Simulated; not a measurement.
`NC(F)=C=O` + H₂ → `O=C=CF` + NH₃  (hydrogenolysis of a C–N bond)

Program: an electronic-structure code. Geometries: PBE0-D4/def2-TZVP. ΔE: electronic, gas phase. CCSD(T)/CBS is the MP2 limit (def2-TZVPP, def2-QZVPP) plus CCSD(T) − MP2 in def2-TZVPP, frozen cores. This one scheme is used for every species. DFT in def2-TZVPP. B3LYP here is the variant with VWN-RPA as its local correlation; programs differ in this. HSE06 is defined as in plane-wave codes. One conformer a species, not always the lowest.

```tsv
level	ΔE (kcal/mol)	difference from CCSD(T)/CBS
PBE-D4	-10.4	4.7
revPBE-D4	-9.8	5.3
BLYP-D4	-11.1	4.0
r2SCAN-D4	-11.8	3.3
B97M-V	-14.4	0.7
PBE0-D4	-12.4	2.7
B3LYP-D4	-12.8	2.3
r2SCANh-D4	-12.4	2.7
r2SCAN0-D4	-13.2	1.9
HSE06-D4	-12.5	2.6
BHLYP-D4	-14.8	0.3
CAM-B3LYP-D4	-13.2	1.9
ωB97M-V	-13.7	1.4
B2PLYP	-14.4	0.7
PBE-QIDH	-14.1	1.0
PBE	-11.2	3.9
revPBE	-12.5	2.6
r2SCAN	-12.0	3.1
PBE0	-13.2	1.9
B3LYP	-14.1	1.0
r2SCANh	-12.6	2.5
r2SCAN0	-13.4	1.7
HSE06	-13.1	2.0
BHLYP	-15.7	-0.6
CAM-B3LYP	-13.9	1.2
RPA@PBE/def2-TZVPP	-15.4	-0.3
HF/def2-SVP	-15.7	-0.6
MP2/def2-SVP	-10.4	4.7
CCSD/def2-SVP	-12.2	2.9
CCSD(T)/def2-SVP	-11.2	3.9
HF/def2-TZVPP	-18.9	-3.8
MP2/def2-TZVPP	-14.3	0.8
SCS-MP2/def2-TZVPP	-15.3	-0.2
CCSD(T)/def2-TZVPP	-15.0	0.1
HF/def2-QZVPP	-19.1	-4.0
MP2/def2-QZVPP	-14.5	0.6
SCS-MP2/def2-QZVPP	-15.5	-0.4
HF/CBS(def2)	-19.2	-4.1
MP2/CBS(def2)	-14.5	0.6
CCSD/CBS(def2)	-16.3	-1.2
CCSD(T)/CBS	-15.1	0
```

Largest T1 diagnostic among the species: 0.016.

The D4 term adds +1.4 kcal/mol with B3LYP and +0.7 kcal/mol with PBE0; it sums over pairs of atoms, weighted by their polarisabilities, and B3LYP, whose exchange is more repulsive, gets the larger term. In def2-TZVPP, CCSD(T) changes the Hartree–Fock value by +3.9 kcal/mol (the triples alone add +1.1 kcal/mol) and MP2 changes it by +4.6 kcal/mol.

CCSD(T)/CBS has its own doubt, a few kJ/mol and more with outer-core shells, so smaller differences from it don't rank the levels.

Wall-clock times of runs on species here (2 to 7 atoms): BLYP-D4/def2-TZVPP single point (4 runs), 0.1 to 1.6 s each; PBE0-D4/def2-TZVPP single point (4 runs), 0.05 to 2.4 s each; PBE-D4/def2-TZVPP single point (4 runs), 0.1 to 2.1 s each; r2SCAN-D4/def2-TZVPP single point (4 runs), 0.2 to 4.1 s each; PBE0-D4/def2-TZVP relaxation (4 runs), 0.15 to 28 s each; PBE0-D4/def2-TZVP vibrational analysis (4 runs), 0.15 to 87 s each. They ran on 2 threads of various AMD EPYC and Arm Neoverse processors (where recorded). Some hosts were shared, so the times are rough. The program was a development build.
